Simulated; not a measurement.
Relaxed structures of C3H5N, closed shell (PBE0-D4/def2-TZVP; forces vanish, vibrations not checked; lower isomers may exist, and structures with a doubtful reference or unclear bonds are left out; Å). Basis: def2-TZVPP; cores frozen in the correlated methods.

(1) Rank them by CCSD(T) energy, lowest first, and give each one's height above the lowest. Links in brackets join atoms within 1.22 times the sum of their covalent radii (1.1 for two metals). (An estimate is asked for; the value comes from the calculation.)
A.
C₃H₅N (C=CC=N)
```
9
angstrom
C -0.1942 1.3848 -0.5701
C 0.0400 0.3877 0.2780
C 0.0222 -1.0129 -0.1324
N 0.2335 -2.0272 0.5991
H -0.4113 1.1888 -1.6155
H -0.1772 2.4212 -0.2556
H 0.2572 0.5901 1.3248
H -0.1992 -1.1916 -1.1895
H 0.4291 -1.7409 1.5611
```
B.
C₃H₅N (C=C=CN)
```
9
angstrom
C 0.0196 1.3966 -0.6191
C -0.1644 0.1259 -0.4057
C -0.3923 -1.1401 -0.1741
N 0.1621 -1.9148 0.8496
H 0.7548 1.7564 -1.3354
H -0.5560 2.1540 -0.0913
H 0.3573 -2.8641 0.5694
H -1.1322 -1.6562 -0.7808
H 0.9721 -1.4938 1.2796
```
C.
C₃H₅N ([CH][NH][CH][CH2])
```
9
angstrom
C -0.1962 1.3726 -0.5825
C 0.0364 0.3725 0.2538
C 0.2352 -2.0480 0.6043
N 0.0222 -0.9838 -0.1268
H -0.4159 1.2024 -1.6311
H -0.1726 2.3961 -0.2357
H 0.2581 0.5162 1.3057
H -0.1844 -1.1306 -1.1103
H 0.4395 -1.6746 1.6298
```

The T1 diagnostic stays at or below 0.016. The restricted Hartree–Fock reference is unstable towards an unrestricted one at one or more of these structures.

## Answers

(1) Computed: A (0.0 kJ/mol), B (76.3 kJ/mol), C (182.8 kJ/mol). Heights count from the lowest.

For scale, one of the runs: CCSD(T)/def2-TZVPP, 194 basis functions, launched by `dft run in.yaml --threads 2 --pin off --events-out ev --progress --plain --max-ram 4352MiB`. Hardware: 2 CPU threads of an Intel Xeon Platinum 8259CL, shared host. Wall time 87 s; peak host memory 2.4 GiB.
